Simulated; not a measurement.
**Nudged elastic band run: CH$_{3}$NaSi**

input.yaml

```yaml
crystal:
  periodic: [false, false, false]
  atoms:
    - { symbol: Na, position_ang: [-1.856846, -0.847065, -1.70747] }
    - { symbol: C, position_ang: [-0.418075, -0.81251, 0.038838] }
    - { symbol: Si, position_ang: [0.544659, 0.599388, 0.264263] }
    - { symbol: H, position_ang: [-0.270591, -1.633644, 0.771307] }
    - { symbol: H, position_ang: [0.413435, 1.769164, -0.683087] }
    - { symbol: H, position_ang: [1.587418, 0.924656, 1.316148] }
basis:
  gaussian: { orbitals: def2-SVP }
hamiltonian:
  xc: pbe
  dispersion: d4
neb:
  order_check: false
  images: 9
  f_tol: 0.03
  max_iterations: 26
  final_atoms:
    - { symbol: Na, position_ang: [-0.43298125, -0.61780873, -2.051363] }
    - { symbol: C, position_ang: [-0.51622359, 0.07173114, 0.37191063] }
    - { symbol: Si, position_ang: [1.04624152, 0.80518808, -0.16787852] }
    - { symbol: H, position_ang: [-0.64862125, -0.68429712, 1.17289457] }
    - { symbol: H, position_ang: [-1.47599259, 0.57869351, 0.12189696] }
    - { symbol: H, position_ang: [2.02757715, -0.15351788, 0.55253836] }
  initial_path:
    images:
      - { positions_ang: [[-1.856846, -0.847065, -1.70747], [-0.418075, -0.81251, 0.038838], [0.544659, 0.599388, 0.264263], [-0.270591, -1.633644, 0.771307], [0.413435, 1.769164, -0.683087], [1.587418, 0.924656, 1.316148]] }
      - { positions_ang: [[-1.83823109, -0.7999859, -1.72401543], [-0.39834952, -0.75155139, 0.02426914], [0.59003545, 0.63460608, 0.28769893], [-0.27481601, -1.58336487, 0.74118183], [0.29844814, 1.55941385, -0.67051236], [1.62291303, 0.94087123, 1.34137689]] }
      - { positions_ang: [[-1.81961618, -0.7529068, -1.74056085], [-0.37862404, -0.69059278, 0.00970027], [0.63541189, 0.66982415, 0.31113486], [-0.27904102, -1.53308574, 0.71105665], [0.18346128, 1.34966371, -0.65793771], [1.65840806, 0.95708646, 1.36660578]] }
      - { positions_ang: [[-1.80100127, -0.7058277, -1.75710628], [-0.35889856, -0.62963418, -0.00486859], [0.68078834, 0.70504223, 0.3345708], [-0.28326602, -1.4828066, 0.68093148], [0.06847442, 1.13991356, -0.64536307], [1.69390309, 0.97330169, 1.39183467]] }
      - { positions_ang: [[-1.78238635, -0.6587486, -1.77365171], [-0.33917309, -0.56867557, -0.01943746], [0.72616479, 0.74026031, 0.35800673], [-0.28749103, -1.43252747, 0.6508063], [-0.04651243, 0.93016342, -0.63278842], [1.72939812, 0.98951692, 1.41706356]] }
      - { positions_ang: [[-1.76377144, -0.6116695, -1.79019714], [-0.31944761, -0.50771696, -0.03400632], [0.77154123, 0.77547838, 0.38144266], [-0.29171604, -1.38224834, 0.62068113], [-0.16149929, 0.72041327, -0.62021378], [1.76489315, 1.00573214, 1.44229245]] }
      - { positions_ang: [[-1.49761341, -0.61289735, -1.84243031], [-0.3588028, -0.39182734, 0.04717707], [0.82648129, 0.78142032, 0.27157842], [-0.36309708, -1.2426581, 0.73112382], [-0.42439795, 0.69206932, -0.47179163], [1.81742995, 0.77388214, 1.26434163]] }
      - { positions_ang: [[-1.23145537, -0.61412519, -1.89466348], [-0.398158, -0.27593772, 0.12836046], [0.88142135, 0.78736226, 0.16171419], [-0.43447812, -1.10306785, 0.8415665], [-0.68729661, 0.66372537, -0.32336948], [1.86996675, 0.54203214, 1.08639082]] }
      - { positions_ang: [[-0.96529733, -0.61535304, -1.94689665], [-0.4375132, -0.1600481, 0.20954385], [0.93636141, 0.7933042, 0.05184995], [-0.50585916, -0.96347761, 0.95200919], [-0.95019527, 0.63538141, -0.17494734], [1.92250355, 0.31018213, 0.90844]] }
      - { positions_ang: [[-0.69913929, -0.61658088, -1.99912983], [-0.47686839, -0.04415848, 0.29072724], [0.99130147, 0.79924614, -0.05801429], [-0.57724021, -0.82388737, 1.06245188], [-1.21309393, 0.60703746, -0.02652519], [1.97504035, 0.07833213, 0.73048918]] }
      - { positions_ang: [[-0.43298125, -0.61780873, -2.051363], [-0.51622359, 0.07173114, 0.37191063], [1.04624152, 0.80518808, -0.16787852], [-0.64862125, -0.68429712, 1.17289457], [-1.47599259, 0.57869351, 0.12189696], [2.02757715, -0.15351788, 0.55253836]] }
```

Command:

```bash
$ dft run input.yaml --threads 1 --pin off --max-ram 2048MiB --backend cpu --events-out ev --progress --plain --runs-dir out
```

Output, in part (warnings, iteration lines, the closing report on the highest movable image, with atoms numbered from 0):

```
NEB end point (image 0): max|allowed force component| = 2.451e-3 eV/Å (the criterion of neb.relax_end_points is 1.000e-2)
NEB end point (image 10): max|allowed force component| = 1.435e-2 eV/Å (the criterion of neb.relax_end_points is 1.000e-2)
NEB iter   1: max|band force component| = 6.433e0 eV/Å  barrier→ = 3.2702 eV  barrier← = 4.0720 eV  Δτ_max = 0.1957 Å  (299 SCF iters)
NEB iter   2: max|band force component| = 2.539e0 eV/Å  barrier→ = 2.7333 eV  barrier← = 3.5350 eV  Δτ_max = 0.1928 Å  (273 SCF iters)
NEB iter   3: max|band force component| = 1.406e0 eV/Å  barrier→ = 2.0185 eV  barrier← = 2.8203 eV  Δτ_max = 0.1944 Å  (288 SCF iters)
NEB iter   4: max|band force component| = 9.586e-1 eV/Å  barrier→ = 1.7168 eV  barrier← = 2.5186 eV  Δτ_max = 0.1860 Å  (273 SCF iters)
NEB iter   5: max|band force component| = 1.040e0 eV/Å  barrier→ = 1.5574 eV  barrier← = 2.3592 eV  Δτ_max = 0.0998 Å  (257 SCF iters)
NEB iter   6: max|band force component| = 8.934e-1 eV/Å  barrier→ = 1.4478 eV  barrier← = 2.2496 eV  Δτ_max = 0.0998 Å  (253 SCF iters)
NEB iter   7: max|band force component| = 5.129e-1 eV/Å  barrier→ = 1.3986 eV  barrier← = 2.2003 eV  CI = image 4  Δτ_max = 0.0994 Å  (248 SCF iters)
NEB iter   8: max|band force component| = 2.575e-1 eV/Å  barrier→ = 1.4093 eV  barrier← = 2.2111 eV  CI = image 4  Δτ_max = 0.0589 Å  (253 SCF iters)
NEB iter   9: max|band force component| = 1.742e-1 eV/Å  barrier→ = 1.3999 eV  barrier← = 2.2017 eV  CI = image 4  Δτ_max = 0.0384 Å  (252 SCF iters)
NEB iter  10: max|band force component| = 7.204e-2 eV/Å  barrier→ = 1.3971 eV  barrier← = 2.1989 eV  CI = image 4  Δτ_max = 0.0200 Å  (255 SCF iters)
NEB iter  11: max|band force component| = 4.496e-2 eV/Å  barrier→ = 1.3968 eV  barrier← = 2.1986 eV  CI = image 4  Δτ_max = 0.0113 Å  (253 SCF iters)
NEB iter  12: max|band force component| = 5.087e-2 eV/Å  barrier→ = 1.3970 eV  barrier← = 2.1988 eV  CI = image 4  Δτ_max = 0.0056 Å  (256 SCF iters)
NEB iter  13: max|band force component| = 1.552e-2 eV/Å  barrier→ = 1.3967 eV  barrier← = 2.1985 eV  CI = image 4  Δτ_max = 0.0000 Å  (448 SCF iters)
Total energy: -13362.43524153 eV, -491.0604377422 hartree
Atom 0 at    -1.092306    -0.444819    -2.068947 Å, force    -0.001044    -0.000611     0.001587 eV/Å
Atom 1 at    -0.397955    -0.739014     0.125093 Å, force    -0.002906    -0.014972    -0.014826 eV/Å
Atom 2 at     0.867492     0.536310    -0.165235 Å, force     0.003566     0.004138     0.004410 eV/Å
Atom 3 at    -0.451579    -1.348234     1.063860 Å, force     0.000195     0.004918     0.007550 eV/Å
Atom 4 at    -0.620718     1.065807    -0.038414 Å, force     0.000461     0.006287     0.002440 eV/Å
Atom 5 at     1.695065     0.929939     1.083642 Å, force    -0.000273     0.000240    -0.001161 eV/Å
Dipole moment:    -0.669099    -0.252129    -1.001870 e Å
```

The run converged. A vibrational analysis at the climbing image gives one clearly imaginary mode, 982i cm⁻¹: a first-order saddle point. The orbitals stay closed-shell, which can raise the energy where a bond breaks towards radicals; this wasn't checked here.

Final band (atoms are numbered from 1 in the order of the input):

```json
{"image": "0", "path coordinate (Å)": "0.00", "energy (eV)": "0.00", "Si3–H5 (Å)": "1.51", "C2–H5 (Å)": "2.81"}
{"image": "1", "path coordinate (Å)": "0.54", "energy (eV)": "0.04", "Si3–H5 (Å)": "1.52", "C2–H5 (Å)": "2.76"}
{"image": "2", "path coordinate (Å)": "1.09", "energy (eV)": "0.24", "Si3–H5 (Å)": "1.51", "C2–H5 (Å)": "2.61"}
{"image": "3", "path coordinate (Å)": "1.63", "energy (eV)": "0.90", "Si3–H5 (Å)": "1.52", "C2–H5 (Å)": "2.27"}
{"image": "4", "path coordinate (Å)": "2.18", "energy (eV)": "1.40", "Si3–H5 (Å)": "1.58", "C2–H5 (Å)": "1.83"}
{"image": "5", "path coordinate (Å)": "2.58", "energy (eV)": "0.92", "Si3–H5 (Å)": "1.70", "C2–H5 (Å)": "1.40"}
{"image": "6", "path coordinate (Å)": "2.99", "energy (eV)": "0.26", "Si3–H5 (Å)": "1.96", "C2–H5 (Å)": "1.16"}
{"image": "7", "path coordinate (Å)": "3.40", "energy (eV)": "-0.20", "Si3–H5 (Å)": "2.22", "C2–H5 (Å)": "1.12"}
{"image": "8", "path coordinate (Å)": "3.80", "energy (eV)": "-0.58", "Si3–H5 (Å)": "2.41", "C2–H5 (Å)": "1.11"}
{"image": "9", "path coordinate (Å)": "4.21", "energy (eV)": "-0.77", "Si3–H5 (Å)": "2.52", "C2–H5 (Å)": "1.12"}
{"image": "10", "path coordinate (Å)": "4.62", "energy (eV)": "-0.80", "Si3–H5 (Å)": "2.55", "C2–H5 (Å)": "1.11"}
```

Time of the run: 8.7 min on 1 CPU thread of a shared host.
